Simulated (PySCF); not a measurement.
# C5H11N (piperidine): levels of theory compared

Wanted: a comparison of 6 runs (B3LYP/6-31G*, M06-2X/6-31G*, SVWN5/6-31G*, TPSS/6-31G*, r2SCAN/6-31G*, RPA@PBE/6-31G*) of C5H11N (piperidine). The job is set up through a Python script.

The calculation is run with PySCF 2.14.0.

## (1) Starting point

C5H11N has 17 atoms, charge 0, and is taken as a singlet. As SMILES, `C1CCNCC1`. The shape is that of a GFN2-xTB optimisation.

Some bond lengths: C1–C2 1.528 Å, C2–C3 1.534 Å, C3–N4 1.451 Å, N4–C5 1.451 Å, C1–C6 1.528 Å, C5–C6 1.533 Å, C1–H7 1.092 Å, C1–H8 1.093 Å, C2–H9 1.091 Å, C2–H10 1.094 Å, C3–H11 1.093 Å, C3–H12 1.095 Å, N4–H13 1.017 Å, C5–H14 1.093 Å, C5–H15 1.095 Å, C6–H16 1.091 Å. Some angles: C1–C2–C3 109.7°, C2–C1–C6 109.9°, C2–C3–N4 113.1°, C3–N4–C5 111.3°, N4–C5–C6 113.1°, C1–C6–C5 109.7°, C1–C2–H9 110.4°, C1–C2–H10 109.5°, C3–C2–H9 109.9°, C3–C2–H10 109.3°.

## (2) The energy at B3LYP/6-31G(d) (spherical functions) (run 1)

run.py

```python
# piperidine
from pyscf import gto, dft

mol = gto.M(
    atom='''
C       -0.195090      -0.184460       1.319290
C        1.172930      -0.380220       0.668150
C        0.992740      -0.791300      -0.798250
N        0.194430       0.151900      -1.559540
C       -1.105940       0.356360      -0.948050
C       -1.018050       0.817750       0.511690
H       -0.077940       0.164300       2.347890
H       -0.720780      -1.142090       1.346640
H        1.742720      -1.143400       1.200870
H        1.736380       0.556100       0.713720
H        1.964040      -0.891320      -1.289200
H        0.484730      -1.759830      -0.845200
H        0.684310       1.041740      -1.607070
H       -1.654310       1.087220      -1.547610
H       -1.641710      -0.596890      -0.997110
H       -2.020110       0.914500       0.932490
H       -0.538360       1.799650       0.551290
''',
    max_memory=1860,
    verbose=3,
    basis='6-31g*',
)

ks = dft.RKS(mol, xc='b3lyp')
ks.conv_tol = 1e-10
ks.grids.level = 5
ks.kernel()
if not ks.converged:
    ks = ks.newton().run(ks.mo_coeff, ks.mo_occ)

etot = ks.e_tot
print('Final energy', etot)
```

Run with:

```
$ OMP_NUM_THREADS=1 python run.py
```

Log:

```text
converged SCF energy = -251.897875865402
Final energy -251.89787586540217
```

Run time: 47 s. Hardware: 1 thread of Arm Neoverse V1, shared host; peak memory 0.56 GiB.

## (3) The energy at M06-2X/6-31G(d) (spherical functions) (run 2)

start.xyz

```xyz
17

C     -0.195090    -0.184460     1.319290
C      1.172930    -0.380220     0.668150
C      0.992740    -0.791300    -0.798250
N      0.194430     0.151900    -1.559540
C     -1.105940     0.356360    -0.948050
C     -1.018050     0.817750     0.511690
H     -0.077940     0.164300     2.347890
H     -0.720780    -1.142090     1.346640
H      1.742720    -1.143400     1.200870
H      1.736380     0.556100     0.713720
H      1.964040    -0.891320    -1.289200
H      0.484730    -1.759830    -0.845200
H      0.684310     1.041740    -1.607070
H     -1.654310     1.087220    -1.547610
H     -1.641710    -0.596890    -0.997110
H     -2.020110     0.914500     0.932490
H     -0.538360     1.799650     0.551290
```

input.py

```python
from pyscf import gto, dft

molecule = gto.Mole()
molecule.atom = 'start.xyz'
molecule.verbose = 3
molecule.basis = '6-31g*'
molecule.max_memory = 1860
molecule.build()

mf = dft.RKS(molecule, xc='m06-2x')
mf.grids.level = 5
mf.conv_tol = 1e-10
mf.kernel()
if not mf.converged:
    mf = mf.newton().run(mf.mo_coeff, mf.mo_occ)

e_final = mf.e_tot
print('E(%s) = %.9f' % ('M06-2X', e_final))
```

Run with:

```
$ OMP_NUM_THREADS=1 python input.py
```

Log:

```text
converged SCF energy = -251.772251010645
E(M06-2X) = -251.772251011
```

It took 96 s on 1 thread of Arm Neoverse V1, shared host; peak memory 0.62 GiB.

Run 3 isn't shown in full; the table further down has it.

## (4) A single-point energy at TPSS/6-31G(d) (spherical functions) (run 4)

Changes to run.py since step 2:

```diff
@@ -24,3 +24,5 @@
     max_memory=1860,
+    charge=0,
     verbose=3,
+    spin=0,
     basis='6-31g*',
@@ -28,5 +30,6 @@
 
-ks = dft.RKS(mol, xc='b3lyp')
+ks = dft.RKS(mol)
+ks.xc = 'tpss'
+ks.grids.level = 5
 ks.conv_tol = 1e-10
-ks.grids.level = 5
 ks.kernel()
@@ -35,3 +38,3 @@
 
-etot = ks.e_tot
-print('Final energy', etot)
+e_tot = ks.e_tot
+print('E(%s) = %.9f' % ('TPSS', e_tot))
```

Run with:

```
$ OMP_NUM_THREADS=1 python run.py
```

Log:

```text
converged SCF energy = -251.937760026123
E(TPSS) = -251.937760026
```

Wall time 95 s (1 thread of Arm Neoverse V1, shared host); peak memory 0.62 GiB.

Run 5 isn't shown in full; the table further down has it.

## (5) The energy at RPA@PBE/6-31G(d) (spherical functions) (run 6)

calc.py

```python
from pyscf import gto, dft
from pyscf.gw.rpa import RPA

molecule = gto.Mole()
molecule.atom = [
    ('C', (-0.195090, -0.184460, 1.319290)),
    ('C', (1.172930, -0.380220, 0.668150)),
    ('C', (0.992740, -0.791300, -0.798250)),
    ('N', (0.194430, 0.151900, -1.559540)),
    ('C', (-1.105940, 0.356360, -0.948050)),
    ('C', (-1.018050, 0.817750, 0.511690)),
    ('H', (-0.077940, 0.164300, 2.347890)),
    ('H', (-0.720780, -1.142090, 1.346640)),
    ('H', (1.742720, -1.143400, 1.200870)),
    ('H', (1.736380, 0.556100, 0.713720)),
    ('H', (1.964040, -0.891320, -1.289200)),
    ('H', (0.484730, -1.759830, -0.845200)),
    ('H', (0.684310, 1.041740, -1.607070)),
    ('H', (-1.654310, 1.087220, -1.547610)),
    ('H', (-1.641710, -0.596890, -0.997110)),
    ('H', (-2.020110, 0.914500, 0.932490)),
    ('H', (-0.538360, 1.799650, 0.551290)),
]
molecule.max_memory = 1860
molecule.verbose = 3
molecule.basis = '6-31g*'
molecule.charge = 0
molecule.build()

myscf = dft.RKS(molecule, xc='pbe')
myscf.grids.level = 5
myscf.conv_tol = 1e-10
myscf.kernel()
if not myscf.converged:
    myscf = myscf.newton().run(myscf.mo_coeff, myscf.mo_occ)

rpa = RPA(myscf, frozen=6)
rpa.kernel()
e_exx = myscf.to_hf().energy_tot(myscf.make_rdm1())
e_tot = e_exx + rpa.e_corr
print('E = %.10f Eh' % e_tot)
```

Run with:

```
$ OMP_NUM_THREADS=1 python calc.py
```

Log:

```text
converged SCF energy = -251.54631925754
E(RPA) = -251.452344112254  E_corr = -1.3009055249721  E_hf = -250.151438587282
E = -251.4481211482 Eh
```

Wall time 49 s (1 thread of Arm Neoverse V1, shared host); peak memory 0.57 GiB.

## (6) The series

```csv
run,level,frozen core orbitals,energy (Eh),dipole moment (D) of the reference,HOMO energy (eV),LUMO energy (eV),wall time
1,B3LYP/6-31G* (spherical functions),–,-251.897876,1.15,-5.60,2.31,47 s
2,M06-2X/6-31G* (spherical functions),–,-251.772251,1.21,-7.29,3.43,96 s
3,SVWN5/6-31G* (spherical functions),–,-249.581652,1.15,-4.46,1.46,30 s
4,TPSS/6-31G* (spherical functions),–,-251.937760,1.13,-4.50,1.97,95 s
5,r2SCAN/6-31G* (spherical functions),–,-251.734113,1.16,-4.72,2.16,93 s
6,RPA@PBE/6-31G* (spherical functions),6,-251.448121,1.11,-4.38,1.68,49 s
```

## (7) Summary of results

```
                                     quantity          value
                          run 6: total energy  -251.44812 Eh
 run 6: dipole moment (PBE Kohn–Sham density)         1.11 D
  run 6: HOMO energy (PBE Kohn–Sham orbitals)       -4.38 eV
  run 6: LUMO energy (PBE Kohn–Sham orbitals)        1.68 eV
run 6: HOMO–LUMO gap (PBE Kohn–Sham orbitals)        6.06 eV
      run 6: RPA correlation energy (valence)    -1300.9 mEh
```

Among the runs that give it from their own density at one geometry, the dipole moment runs from 1.13 D (TPSS/6-31G*) to 1.21 D (M06-2X/6-31G*). Among the runs that give it from their own density at one geometry, the HOMO–LUMO gap runs from 5.92 eV (SVWN5/6-31G*) to 10.72 eV (M06-2X/6-31G*). Totals of different functionals can't be ranked against each other. All runs together took 6.8 min, the longest 96 s.
